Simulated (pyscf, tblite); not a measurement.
## Routes from hydrogen fluoride (HF) + F–BH–F

Candidate steps break at most two bonds and form at most two. Each was searched with GFN2-xTB (tblite) first. Single points on ωB97X-D3(BJ)/def2-SVP structures (PySCF, gas phase). MP2 and CC: frozen core, UHF for open shells. ΔMP2 is the change of the MP2 total energy from the triple- to the quadruple-zeta basis. Energies: CCSD(T)/def2-TZVPP + ΔMP2(QZVPP), eV, from the separated reactants, singlet surface.

```tsv
products	type	ΔE‡	ΔE	ΔG‡ 298 K	ΔG‡ 900 K	ν‡ (cm⁻¹)
F–BH–F + HF	four-centre exchange (F–H, B–F broken, B–F, F–H formed)	0.87	0.00	1.27	2.18	964i
F–BH–F + HF	four-centre exchange (B–H, F–H broken, B–H, F–H formed)	3.40	0.00	3.66	4.43	2761i
```

Candidates for which no direct saddle was found, with how the search ended (this doesn't prove that none exists):
- F–F + H₂B–F: products over 85 kcal/mol up at GFN2-xTB; not searched further

Plain bond fissions and candidates not yet searched are not listed, and one of them may be faster. Each barrier is that of the saddle found; lower ones may exist. The CCSD(T) − MP2 part came from the unnamed code, without density fitting, on the same reference.
